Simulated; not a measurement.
# C₂H₇NO₂: an energy map over angle C2–O3–C4 and change of the bonds O3–C2, O3–C4, all alike

Aim: map the energy of C₂H₇NO₂, SMILES NCOCO over two coordinates, and find its wells, ridges and stiffness.

The runs use an electronic-structure code; RKS PBE-D4/def2-TZVP.

## 1. The system as given

SMILES `NCOCO`, 12 atoms, charge 0, spin multiplicity 1.

Atoms are counted from 1 here; the program's logs count them from 0.

Bond lengths: N1–C2 1.450 Å, N1–H6 1.026 Å, N1–H7 1.025 Å, C2–O3 1.413 Å, C2–H8 1.115 Å, C2–H9 1.119 Å, O3–C4 1.423 Å, C4–O5 1.388 Å, C4–H10 1.118 Å, C4–H11 1.119 Å, O5–H12 0.976 Å. Angles: C2–N1–H6 111.8°, C2–N1–H7 112.0°, H6–N1–H7 108.2°, N1–C2–O3 112.4°, N1–C2–H8 114.6°, N1–C2–H9 107.6°, O3–C2–H8 104.0°, O3–C2–H9 111.0°, H8–C2–H9 107.2°, C2–O3–C4 113.9°, O3–C4–O5 109.6°, O3–C4–H10 110.2°, O3–C4–H11 108.4°, O5–C4–H10 106.5°, O5–C4–H11 113.1°, H10–C4–H11 109.0°, C4–O5–H12 106.5°.

Coordinates:

```xyz
12
C2H7NO2
N    -0.9197    0.0361    1.3571
C    -0.5793   -0.9190    0.3210
O    -0.1887   -0.2900   -0.8828
C     1.0440    0.4146   -0.7902
O     1.1556    1.3014   -1.8521
H    -1.8927    0.3513    1.2805
H    -0.7810   -0.3508    2.2958
H    -1.4155   -1.5903    0.0148
H     0.2402   -1.5698    0.7178
H     1.9019   -0.2961   -0.8791
H     1.0886    0.9171    0.2089
H     0.4237    1.9405   -1.7575
```

This geometry comes from a loose relaxation at PBE in a small basis, which is not shown.

## 2. The minimum at this level

File input.yaml:

```yaml
crystal:
  periodic: [false, false, false]
  atoms:
    - { symbol: "N", position_ang: [-0.919747, 0.036061, 1.357135] }
    - { symbol: C, position_ang: [-0.579349, -0.919036, 0.321019] }
    - { symbol: O, position_ang: [-0.188749, -0.29, -0.882835] }
    - { symbol: C, position_ang: [1.043982, 0.414603, -0.790203] }
    - { symbol: O, position_ang: [1.155612, 1.301398, -1.852066] }
    - { symbol: H, position_ang: [-1.892698, 0.351291, 1.280457] }
    - { symbol: H, position_ang: [-0.781024, -0.350806, 2.295838] }
    - { symbol: H, position_ang: [-1.415473, -1.590255, 0.014766] }
    - { symbol: H, position_ang: [0.240191, -1.569781, 0.717752] }
    - { symbol: H, position_ang: [1.901916, -0.296121, -0.879078] }
    - { symbol: H, position_ang: [1.088587, 0.917065, 0.20893] }
    - { symbol: H, position_ang: [0.423653, 1.94048, -1.757514] }
basis:
  gaussian: { orbitals: def2-TZVP }
hamiltonian:
  xc: pbe
  dispersion: d4
output:
  forces: true
relax:
  f_tol: 0.003
  max_steps: 120
```

Started as:

```console
dft run input.yaml --threads 1 --pin off --max-ram 2560MiB --backend cpu --events-out ev --progress --plain --runs-dir out
```

Output, cut to the lines that bear on the results:

```text
Warning: RAYON_NUM_THREADS=1 ignored (pool sized by the plan → 1); use --threads N
[...]
Functional definition: PBE
[...]
1125 factors; their error is unknown
[...]
mean field -7765.84040434 eV, -285.3893709837 hartree, gradient 2.4e-5 eV, S^2 0.000000; 0 other end points of the search recorded, 0 dependent functions left out
[...]
reference -7765.84044518 eV, -285.3893724847 hartree; 21, 21 occupied and 176, 176 virtual orbitals, 1125 factors
relax step   1: F+E_penalty+E_count = -7766.02044293 eV  Δ(F+E_penalty+E_count) = +0.000e0 eV  max|allowed force component| = 6.641e-1 eV/Å  Δτ_max = 0.0000 Å  (31 SCF iters, accepted)
[...]
relax step   7: F+E_penalty+E_count = -7766.03786290 eV  Δ(F+E_penalty+E_count) = -3.547e-4 eV  max|allowed force component| = 1.332e-1 eV/Å  Δτ_max = 0.1030 Å  (31 SCF iters, accepted)
[...]
relax step  13: F+E_penalty+E_count = -7766.09775784 eV  Δ(F+E_penalty+E_count) = -3.379e-2 eV  max|allowed force component| = 6.272e-1 eV/Å  Δτ_max = 0.1913 Å  (30 SCF iters, accepted)
[...]
relax step  19: F+E_penalty+E_count = -7766.24323954 eV  Δ(F+E_penalty+E_count) = -7.179e-3 eV  max|allowed force component| = 1.252e-1 eV/Å  Δτ_max = 0.1000 Å  (30 SCF iters, accepted)
[...]
relax step  24: F+E_penalty+E_count = -7766.24508285 eV  Δ(F+E_penalty+E_count) = -6.343e-6 eV  max|allowed force component| = 3.045e-3 eV/Å  Δτ_max = 0.0020 Å  (34 SCF iters, accepted)
[...]
relax step  25: F+E_penalty+E_count = -7766.24508447 eV  Δ(F+E_penalty+E_count) = -1.614e-6 eV  max|allowed force component| = 1.403e-3 eV/Å  Δτ_max = 0.0013 Å  (34 SCF iters, accepted)
1125 factors; their error is unknown
[...]
mean field -7766.05082546 eV, -285.3971038173 hartree, gradient 1.5e-5 eV, S^2 0.000000; 1 other end points of the search recorded, 0 dependent functions left out
[...]
reference -7766.05086386 eV, -285.3971052284 hartree; 21, 21 occupied and 176, 176 virtual orbitals, 1125 factors
Total energy: -7766.24512286 eV, -285.4042441153 hartree
Atom 0 at    -1.053293     0.361395     0.876538 Å, force    -0.001017    -0.000177     0.000486 eV/Å
Atom 1 at    -0.458204    -0.898231     0.409930 Å, force     0.000274     0.000045    -0.000206 eV/Å
Atom 2 at     0.079731    -0.772217    -0.888592 Å, force    -0.000700    -0.000333    -0.000163 eV/Å
Atom 3 at     1.144088     0.180005    -0.957270 Å, force     0.000689     0.000589     0.000281 eV/Å
Atom 4 at     0.701691     1.506804    -1.044014 Å, force     0.000484     0.001028    -0.001403 eV/Å
Atom 5 at    -1.979726     0.500062     0.467194 Å, force     0.000516     0.000078    -0.000140 eV/Å
Atom 6 at    -1.154006     0.359179     1.892715 Å, force     0.000456    -0.000009    -0.000281 eV/Å
Atom 7 at    -1.174844    -1.734119     0.340204 Å, force    -0.000116     0.000006     0.000079 eV/Å
Atom 8 at     0.333550    -1.166697     1.137202 Å, force     0.000015     0.000066     0.000109 eV/Å
Atom 9 at     1.694961    -0.041671    -1.880828 Å, force     0.000061    -0.000529     0.000222 eV/Å
Atom 10 at     1.802062     0.023590    -0.074373 Å, force    -0.000089     0.000030    -0.000108 eV/Å
Atom 11 at     0.140892     1.626800    -0.244504 Å, force    -0.000573    -0.000792     0.001125 eV/Å
Dipole moment:    -0.290259    -0.241678     0.615369 e Å
```

Wall time 3 min (1 thread of Arm Neoverse V1, shared host); peak memory 0.4 GiB.

Step by step: (the energy doesn't fall at every step)

| step | energy from step 1 (eV) | largest force component (eV/Å) |
| --- | --- | --- |
| 1 | 0.0000 | 0.6641 |
| 2 | -0.0129 | 0.2805 |
| 3 | -0.0161 | 0.0261 |
| 4 | -0.0163 | 0.0222 |
| 5 | -0.0167 | 0.0255 |
| 6 | -0.0171 | 0.0305 |
| 7 | -0.0174 | 0.1332 |
| 8 | -0.0185 | 0.0958 |
| 9 | -0.0215 | 0.0249 |
| 10 | -0.0246 | 0.0765 |
| 11 | -0.0304 | 0.4011 |
| 12 | -0.0435 | 0.5571 |
| 13 | -0.0773 | 0.6272 |
| 14 | -0.1286 | 0.4599 |
| 15 | -0.1765 | 0.3585 |
| 16 | -0.2070 | 0.3774 |
| 17 | -0.1934 | 0.6279 |
| 18 | -0.2156 | 0.5441 |
| 19 | -0.2228 | 0.1252 |
| 20 | -0.2238 | 0.0543 |
| 21 | -0.2245 | 0.0134 |
| 22 | -0.2246 | 0.0181 |
| 23 | -0.2246 | 0.0031 |
| 24 | -0.2246 | 0.0030 |
| 25 | -0.2246 | 0.0014 |

Bonds that changed most:

| bond | before (Å) | after (Å) | change (Å) |
| --- | --- | --- | --- |
| C4–H10 | 1.118 | 1.098 | -0.020 |
| N1–C2 | 1.450 | 1.469 | +0.019 |
| C4–O5 | 1.388 | 1.401 | +0.013 |
| C2–H8 | 1.115 | 1.103 | -0.012 |
| C2–H9 | 1.119 | 1.108 | -0.011 |
| O5–H12 | 0.976 | 0.984 | +0.008 |
| C4–H11 | 1.119 | 1.112 | -0.007 |
| O3–C4 | 1.423 | 1.430 | +0.007 |

## 3. Setting up the map

The axes are (1) angle C2–O3–C4: 9 values from 67.8 to 157.8 °; (2) change of the bonds O3–C2, O3–C4, all alike: 9 values from −0.156 to 0.241 Å.

Nothing else is relaxed (all other coordinates rigid). Energies count from the relaxed molecule at the same level. Points are written as (first, second).

Of the runs on the grid, 3 are shown in the steps below; the others differ only in the two coordinates.

## 4. Grid point (79.0°, −0.107 Å)

File input.yaml:

```yaml
crystal:
  periodic: [false, false, false]
  atoms:
    - { symbol: "N", position_ang: [-0.582568, 0.743126, 0.705993] }
    - { symbol: C, position_ang: [-0.151001, -0.624414, 0.386471] }
    - { symbol: O, position_ang: [0.079731, -0.772217, -0.888592] }
    - { symbol: C, position_ang: [0.983406, 0.141091, -0.573931] }
    - { symbol: O, position_ang: [0.463917, 1.440802, -0.506705] }
    - { symbol: H, position_ang: [-1.569448, 0.876807, 0.475198] }
    - { symbol: H, position_ang: [-0.461761, 0.937224, 1.701229] }
    - { symbol: H, position_ang: [-0.897411, -1.399047, 0.631337] }
    - { symbol: H, position_ang: [0.768049, -0.815616, 0.975253] }
    - { symbol: H, position_ang: [1.727047, 0.127935, -1.381636] }
    - { symbol: H, position_ang: [1.457625, -0.161551, 0.385457] }
    - { symbol: H, position_ang: [-0.255999, 1.378535, 0.161093] }
basis:
  gaussian: { orbitals: def2-TZVP }
hamiltonian:
  xc: pbe
  dispersion: d4
output:
  forces: true
```

Started as:

```console
dft run input.yaml --threads 1 --pin off --max-ram 2560MiB --backend cpu --events-out ev --progress --plain --runs-dir out
```

Output, cut to the lines that bear on the results:

```text
Warning: RAYON_NUM_THREADS=1 ignored (pool sized by the plan → 1); use --threads N
[...]
Functional definition: PBE
[...]
1125 factors; their error is unknown
[...]
mean field -7754.98823946 eV, -284.9905612805 hartree, gradient 1.6e-5 eV, S^2 0.000000; 0 other end points of the search recorded, 0 dependent functions left out
[...]
reference -7754.98827741 eV, -284.9905626751 hartree; 21, 21 occupied and 176, 176 virtual orbitals, 1125 factors
Total energy: -7755.20682975 eV, -284.9985943252 hartree
Atom 0 at    -0.582568     0.743126     0.705993 Å, force   -13.903900   -12.166903    17.211490 eV/Å
Atom 1 at    -0.151001    -0.624414     0.386471 Å, force    -7.447094    -5.635274     6.823335 eV/Å
Atom 2 at     0.079731    -0.772217    -0.888592 Å, force    -0.429037    -2.028527    -1.511117 eV/Å
Atom 3 at     0.983406     0.141091    -0.573931 Å, force     8.981193     7.632971    -6.906645 eV/Å
Atom 4 at     0.463917     1.440802    -0.506705 Å, force    11.990791     4.501564   -13.341329 eV/Å
Atom 5 at    -1.569448     0.876807     0.475198 Å, force    -0.883593    -0.696240     0.675306 eV/Å
Atom 6 at    -0.461761     0.937224     1.701229 Å, force    -0.418141    -0.360534     0.700822 eV/Å
Atom 7 at    -0.897411    -1.399047     0.631337 Å, force    -1.155526     0.126106     0.643121 eV/Å
Atom 8 at     0.768049    -0.815616     0.975253 Å, force    -2.467370    -1.720242     1.928553 eV/Å
Atom 9 at     1.727047     0.127935    -1.381636 Å, force     0.675289     0.360296    -0.316627 eV/Å
Atom 10 at     1.457625    -0.161551     0.385457 Å, force     2.680406     1.939030    -2.132452 eV/Å
Atom 11 at    -0.255999     1.378535     0.161093 Å, force     2.376983     8.047753    -3.774458 eV/Å
Dipole moment:    -0.337828    -0.263436     0.709324 e Å
```

Wall time 7.8 s (1 thread of Arm Neoverse V1, shared host); peak memory 0.21 GiB.

On the map this point reads 1065 kJ/mol.

## 5. The run at (135.3°, −0.007 Å)

File input.yaml:

```yaml
crystal:
  periodic: [false, false, false]
  atoms:
    - { symbol: "N", position_ang: [-1.337397, 0.085659, 0.818155] }
    - { symbol: C, position_ang: [-0.6226, -1.082852, 0.286968] }
    - { symbol: O, position_ang: [0.079731, -0.772217, -0.888592] }
    - { symbol: C, position_ang: [1.146458, 0.106314, -1.227127] }
    - { symbol: O, position_ang: [0.736849, 1.431626, -1.425633] }
    - { symbol: H, position_ang: [-2.203845, 0.24869, 0.300703] }
    - { symbol: H, position_ang: [-1.577681, -0.053366, 1.800854] }
    - { symbol: H, position_ang: [-1.280981, -1.923747, 0.01025] }
    - { symbol: H, position_ang: [0.072928, -1.420447, 1.080785] }
    - { symbol: H, position_ang: [1.551891, -0.256583, -2.1808] }
    - { symbol: H, position_ang: [1.91939, 0.030423, -0.431063] }
    - { symbol: H, position_ang: [0.300674, 1.678632, -0.578963] }
basis:
  gaussian: { orbitals: def2-TZVP }
hamiltonian:
  xc: pbe
  dispersion: d4
output:
  forces: true
```

Started as:

```console
dft run input.yaml --threads 1 --pin off --max-ram 2560MiB --backend cpu --events-out ev --progress --plain --runs-dir out
```

Output, cut to the lines that bear on the results:

```text
Warning: RAYON_NUM_THREADS=1 ignored (pool sized by the plan → 1); use --threads N
[...]
Functional definition: PBE
[...]
1125 factors; their error is unknown
[...]
mean field -7765.60689857 eV, -285.3807898049 hartree, gradient 1.7e-5 eV, S^2 0.000000; 0 other end points of the search recorded, 0 dependent functions left out
[...]
reference -7765.60693884 eV, -285.3807912848 hartree; 21, 21 occupied and 176, 176 virtual orbitals, 1125 factors
Total energy: -7765.78814683 eV, -285.3874505556 hartree
Atom 0 at    -1.337397     0.085659     0.818155 Å, force     0.147923    -0.057405    -0.117283 eV/Å
Atom 1 at    -0.622600    -1.082852     0.286968 Å, force     0.828540     1.019064     0.547993 eV/Å
Atom 2 at     0.079731    -0.772217    -0.888592 Å, force    -0.671412    -0.961202    -1.907533 eV/Å
Atom 3 at     1.146458     0.106314    -1.227127 Å, force    -0.167793    -0.200919     1.420397 eV/Å
Atom 4 at     0.736849     1.431626    -1.425633 Å, force    -0.277275     0.080495     0.421559 eV/Å
Atom 5 at    -2.203845     0.248690     0.300703 Å, force     0.013881    -0.008987     0.003250 eV/Å
Atom 6 at    -1.577681    -0.053366     1.800854 Å, force     0.001666     0.007147    -0.002438 eV/Å
Atom 7 at    -1.280981    -1.923747     0.010250 Å, force     0.084758     0.012070    -0.126405 eV/Å
Atom 8 at     0.072928    -1.420447     1.080785 Å, force    -0.042527    -0.033512     0.090249 eV/Å
Atom 9 at     1.551891    -0.256583    -2.180800 Å, force    -0.103679    -0.037470     0.016130 eV/Å
Atom 10 at     1.919390     0.030423    -0.431063 Å, force     0.080491     0.089247    -0.024589 eV/Å
Atom 11 at     0.300674     1.678632    -0.578963 Å, force     0.105427     0.091471    -0.321330 eV/Å
Dipole moment:    -0.248028    -0.239116     0.511951 e Å
```

Wall time 6.4 s (1 thread of Arm Neoverse V1, shared host); peak memory 0.2 GiB.

Energy on the map's scale: 44 kJ/mol.

## 6. Grid point (112.8°, −0.007 Å)

File input.yaml:

```yaml
crystal:
  periodic: [false, false, false]
  atoms:
    - { symbol: "N", position_ang: [-1.050688, 0.361962, 0.870094] }
    - { symbol: C, position_ang: [-0.455574, -0.897646, 0.403469] }
    - { symbol: O, position_ang: [0.079731, -0.772217, -0.888592] }
    - { symbol: C, position_ang: [1.138883, 0.175332, -0.956992] }
    - { symbol: O, position_ang: [0.696494, 1.502133, -1.04376] }
    - { symbol: H, position_ang: [-1.977109, 0.500632, 0.460725] }
    - { symbol: H, position_ang: [-1.151431, 0.359717, 1.886268] }
    - { symbol: H, position_ang: [-1.172204, -1.733538, 0.333699] }
    - { symbol: H, position_ang: [0.336161, -1.166126, 1.130758] }
    - { symbol: H, position_ang: [1.689727, -0.046374, -1.880561] }
    - { symbol: H, position_ang: [1.796882, 0.018936, -0.074111] }
    - { symbol: H, position_ang: [0.135721, 1.622155, -0.244236] }
basis:
  gaussian: { orbitals: def2-TZVP }
hamiltonian:
  xc: pbe
  dispersion: d4
output:
  forces: true
```

Started as:

```console
dft run input.yaml --threads 1 --pin off --max-ram 2560MiB --backend cpu --events-out ev --progress --plain --runs-dir out
```

Output, cut to the lines that bear on the results:

```text
Warning: RAYON_NUM_THREADS=1 ignored (pool sized by the plan → 1); use --threads N
[...]
Functional definition: PBE
[...]
1125 factors; their error is unknown
[...]
mean field -7766.04874339 eV, -285.3970273026 hartree, gradient 4.5e-5 eV, S^2 0.000000; 0 other end points of the search recorded, 0 dependent functions left out
[...]
reference -7766.04878181 eV, -285.3970287147 hartree; 21, 21 occupied and 176, 176 virtual orbitals, 1125 factors
Total energy: -7766.24341002 eV, -285.4041811692 hartree
Atom 0 at    -1.050688     0.361962     0.870094 Å, force    -0.018838     0.011986     0.029630 eV/Å
Atom 1 at    -0.455574    -0.897646     0.403469 Å, force    -0.086754    -0.053608     0.143873 eV/Å
Atom 2 at     0.079731    -0.772217    -0.888592 Å, force    -0.051364    -0.092916    -0.163342 eV/Å
Atom 3 at     1.138883     0.175332    -0.956992 Å, force     0.125703     0.087880    -0.040229 eV/Å
Atom 4 at     0.696494     1.502133    -1.043760 Å, force     0.016454     0.033532    -0.016874 eV/Å
Atom 5 at    -1.977109     0.500632     0.460725 Å, force    -0.001374    -0.000148     0.000401 eV/Å
Atom 6 at    -1.151431     0.359717     1.886268 Å, force    -0.002585    -0.000111    -0.000238 eV/Å
Atom 7 at    -1.172204    -1.733538     0.333699 Å, force    -0.010122    -0.003634     0.021767 eV/Å
Atom 8 at     0.336161    -1.166126     1.130758 Å, force    -0.000535    -0.001230     0.017630 eV/Å
Atom 9 at     1.689727    -0.046374    -1.880561 Å, force     0.015850     0.012479    -0.000890 eV/Å
Atom 10 at     1.796882     0.018936    -0.074111 Å, force     0.016641     0.008804     0.002862 eV/Å
Atom 11 at     0.135721     1.622155    -0.244236 Å, force    -0.003076    -0.003034     0.005409 eV/Å
Dipole moment:    -0.292457    -0.245915     0.612227 e Å
```

Wall time 6.6 s (1 thread of Arm Neoverse V1, shared host); peak memory 0.21 GiB.

Energy on the map's scale: 0.17 kJ/mol.

## 7. The map

78 points were computed, and 3 have no value (skipped by design, atoms too close, or no result). Energies in kJ/mol, from the relaxed molecule at the same level:

```csv
"change of the bonds O3–C2, O3–C4, all alike (Å) ↓, angle C2–O3–C4 (°) →",67.8,79.0,90.3,101.5,112.8,124.0,135.3,146.6,157.8
0.241,960,294,134,105,114,138,170,206,241
0.192,1121,317,116,73,79,103,136,172,207
0.142,1331,358,106,47,48,71,104,140,175
0.092,1599,423,109,29,22,43,76,113,148
0.043,1930,515,127,21,5,23,55,92,127
−0.007,2350,646,166,28,0,14,44,81,115
−0.057,–,825,233,55,12,19,47,82,116
−0.107,–,1065,337,109,46,45,69,103,136
−0.156,–,1375,484,196,109,97,117,149,181
```

The dipole moment (D) at each point:

| change of the bonds O3–C2, O3–C4, all alike (Å) ↓, angle C2–O3–C4 (°) → | 67.8 | 79.0 | 90.3 | 101.5 | 112.8 | 124.0 | 135.3 | 146.6 | 157.8 |
| --- | --- | --- | --- | --- | --- | --- | --- | --- | --- |
| 0.241 | 4.76 | 4.58 | 4.20 | 3.87 | 3.60 | 3.35 | 3.09 | 2.82 | 2.51 |
| 0.192 | 4.58 | 4.54 | 4.17 | 3.84 | 3.56 | 3.31 | 3.06 | 2.79 | 2.49 |
| 0.142 | 4.34 | 4.50 | 4.14 | 3.81 | 3.53 | 3.28 | 3.03 | 2.76 | 2.47 |
| 0.092 | 3.99 | 4.45 | 4.12 | 3.78 | 3.50 | 3.25 | 3.00 | 2.74 | 2.46 |
| 0.043 | 3.51 | 4.39 | 4.11 | 3.77 | 3.48 | 3.23 | 2.98 | 2.72 | 2.46 |
| −0.007 | 2.86 | 4.30 | 4.10 | 3.76 | 3.47 | 3.21 | 2.96 | 2.72 | 2.46 |
| −0.057 | – | 4.17 | 4.08 | 3.76 | 3.46 | 3.20 | 2.95 | 2.72 | 2.48 |
| −0.107 | – | 3.98 | 4.07 | 3.76 | 3.46 | 3.19 | 2.95 | 2.72 | 2.49 |
| −0.156 | – | 3.70 | 4.04 | 3.77 | 3.47 | 3.20 | 2.95 | 2.73 | 2.50 |

## 8. Results

| quantity | value |
| --- | --- |
| lowest point | (112.8°, −0.007 Å), 0.17 kJ/mol |
| highest computed point (blank points may lie higher) | (67.8°, −0.007 Å), 2350 kJ/mol above the lowest |
| dipole moment (D) | 2.46 at (157.8°, 0.043 Å) to 4.76 at (67.8°, 0.241 Å); 3.47 at the lowest point |
| time for the whole task | 13 min on 1 thread, shared host |

In words: The lowest computed point is at (112.8°, −0.007 Å), 0.17 kJ/mol from the relaxed molecule at the same level. The grid is coarse, so the true minimum lies between grid points and may sit elsewhere than the lowest one. It is the only kind of minimum in the scanned range. The highest computed point, (67.8°, −0.007 Å), lies 2350 kJ/mol above the lowest. Round the minimum the valley is somewhat tilted: raising angle C2–O3–C4 shifts the best value of the second coordinate downwards (coupling k₁₂/√(k₁₁k₂₂) about 0.4).
